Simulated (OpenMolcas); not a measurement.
# C3H5Cl3 (1,2,3-trichloropropane) at 3 levels

Wanted: a comparison of 3 runs (revPBE/ANO-S-MB, revPBE/ANO-S-VDZ, revPBE/ANO-S-VDZP) of C3H5Cl3 (1,2,3-trichloropropane). 

The calculation is run with OpenMolcas 26.06.

## 1. Starting point

The species is C3H5Cl3 (11 atoms), meant as a singlet with charge 0. SMILES: `ClCC(Cl)CCl`. Geometry: relaxed at GFN2-xTB. This is one conformer, not always the lowest.

Bond lengths: Cl1–C2 1.780 Å, C2–C3 1.519 Å, C3–Cl4 1.793 Å, C3–C5 1.520 Å, C5–Cl6 1.782 Å, C2–H7 1.091 Å, C2–H8 1.090 Å, C3–H9 1.093 Å, C5–H10 1.090 Å, C5–H11 1.090 Å. Some angles: Cl1–C2–C3 110.6°, C2–C3–Cl4 109.6°, C2–C3–C5 112.2°, Cl4–C3–C5 107.1°, C3–C5–Cl6 110.1°, Cl1–C2–H7 107.3°, Cl1–C2–H8 107.5°, C3–C2–H7 109.9°, C3–C2–H8 111.1°, C2–C3–H9 110.4°.

## 2. A single-point energy at revPBE/ANO-S-MB (run 1)

mol.xyz

```xyz
11

Cl    -2.675510    -0.715720    -0.048480
C     -1.151500     0.101430    -0.468380
C     -0.005900    -0.440430     0.368850
Cl     0.298030    -2.153510    -0.065250
C      1.289410     0.318700     0.129080
Cl     1.132660     1.997460     0.706020
H     -1.287010     1.165040    -0.268240
H     -0.972650    -0.062560    -1.531440
H     -0.270190    -0.430010     1.429310
H      2.110560    -0.137380     0.681570
H      1.532110     0.356990    -0.933020
```

job.inp

```
&GATEWAY
Coord
mol.xyz
Basis
ANO-S-MB
Group
NoSym
&SEWARD
&SCF
KSDFT
revPBE
PrOrbitals
0
```

Run with:

```
$ export MOLCAS_MEM=1860
$ pymolcas job.inp > job.log
```

What it wrote:

```text
--- Start Module: gateway ---
[...]
--- Stop Module: gateway /rc=_RC_ALL_IS_WELL_ ---
--- Start Module: seward ---
[...]
      Basis functions           47
--- Stop Module: seward /rc=_RC_ALL_IS_WELL_ ---
[...]
--- Start Module: scf ---
[...]
       Convergence after  11 Iterations
[...]
::    Total KS-DFT energy                           -1497.3120508383
[...]
      Total spin, S                                     0.0000000000
[...]
      Total electronic charge=   74.000000
      Total            charge=   -0.000000
[...]
      Dipole Moment (debye):
      Origin of the operator (angstrom)=   -0.2797   -0.2044    0.1400
                   X=  8.7596E-01               Y=  5.0145E-01               Z= -3.5449E-01           Total=  1.0698E+00
      Quadrupole Moment (debye*angstrom):
[...]
--- Stop Module: scf /rc=_RC_ALL_IS_WELL_ ---
[...]
```

Wall time 6.3 s (1 thread of Arm Neoverse V2, shared host); peak memory 0.38 GiB.

## 3. A single-point energy at revPBE/ANO-S-VDZ (run 2)

mol.xyz is that of step 2.

job.inp

```
* C3H5Cl3 Kohn-Sham DFT

&GATEWAY
  Coord = mol.xyz
  Basis = ANO-S-VDZ
  Group = NoSym

&SEWARD

&SCF
  KSDFT = revPBE
  PrOrbitals = 0
```

Run with:

```
$ export MOLCAS_MEM=1860
$ pymolcas job.inp > job.log
```

What it wrote:

```text
--- Start Module: gateway ---
[...]
--- Stop Module: gateway /rc=_RC_ALL_IS_WELL_ ---
--- Start Module: seward ---
[...]
      Basis functions           76
--- Stop Module: seward /rc=_RC_ALL_IS_WELL_ ---
[...]
--- Start Module: scf ---
[...]
       Convergence after  11 Iterations
[...]
::    Total KS-DFT energy                           -1497.6028438331
[...]
      Total spin, S                                     0.0000000000
[...]
      Total electronic charge=   74.000000
      Total            charge=   -0.000000
[...]
      Dipole Moment (debye):
      Origin of the operator (angstrom)=   -0.2797   -0.2044    0.1400
                   X=  1.6387E+00               Y=  9.0230E-01               Z= -6.6440E-01           Total=  1.9852E+00
      Quadrupole Moment (debye*angstrom):
[...]
--- Stop Module: scf /rc=_RC_ALL_IS_WELL_ ---
[...]
```

It took 11 s on 1 thread of Arm Neoverse V2, shared host; peak memory 0.43 GiB.

## 4. The energy at revPBE/ANO-S-VDZP (run 3)

mol.xyz is that of step 3.

job.input

```
>>> EXPORT MOLCAS_PRINT=2

&GATEWAY
 Coord=mol.xyz
 Basis=ANO-S-VDZP
 Group=NoSym

&SEWARD

&SCF
 KSDFT=revPBE
 PrOrbitals=0
```

Run with:

```
$ export MOLCAS_MEM=1860
$ pymolcas job.input > job.log
```

What it wrote:

```text
--- Start Module: gateway ---
[...]
--- Stop Module: gateway /rc=_RC_ALL_IS_WELL_ ---
--- Start Module: seward ---
[...]
      Basis functions          121
--- Stop Module: seward /rc=_RC_ALL_IS_WELL_ ---
[...]
--- Start Module: scf ---
[...]
       Convergence after  13 Iterations
[...]
::    Total KS-DFT energy                           -1497.7008047657
[...]
      Total spin, S                                     0.0000000000
[...]
      Total electronic charge=   74.000000
      Total            charge=   -0.000000
[...]
      Dipole Moment (debye):
      Origin of the operator (angstrom)=   -0.2797   -0.2044    0.1400
                   X=  1.3714E+00               Y=  7.5897E-01               Z= -5.4686E-01           Total=  1.6601E+00
      Quadrupole Moment (debye*angstrom):
[...]
--- Stop Module: scf /rc=_RC_ALL_IS_WELL_ ---
[...]
```

It took 41 s on 1 thread of Arm Neoverse V2, shared host; peak memory 0.78 GiB.

## 5. The series

| run | level | energy (Eh) | dipole moment (D) | HOMO energy (eV) | LUMO energy (eV) | wall time |
| --- | --- | --- | --- | --- | --- | --- |
| 1 | revPBE/ANO-S-MB | -1497.312051 | 1.07 | -8.04 | -2.45 | 6.3 s |
| 2 | revPBE/ANO-S-VDZ | -1497.602844 | 1.99 | -7.29 | -1.31 | 11 s |
| 3 | revPBE/ANO-S-VDZP | -1497.700805 | 1.66 | -7.13 | -1.21 | 41 s |

## 6. Summary of results

| quantity | value |
| --- | --- |
| run 3: total energy | -1497.70080 Eh |
| run 3: dipole moment | 1.66 D |
| run 3: HOMO energy | -7.13 eV |
| run 3: LUMO energy | -1.21 eV |
| run 3: HOMO–LUMO gap | 5.92 eV |

In words: The dipole moment (its size) runs from 1.07 D (revPBE/ANO-S-MB) to 1.99 D (revPBE/ANO-S-VDZ). The HOMO–LUMO gap runs from 5.59 eV (revPBE/ANO-S-MB) to 5.98 eV (revPBE/ANO-S-VDZ). In run 1 the basis is minimal, so the values are rough. All runs together took 57 s, the longest 41 s.
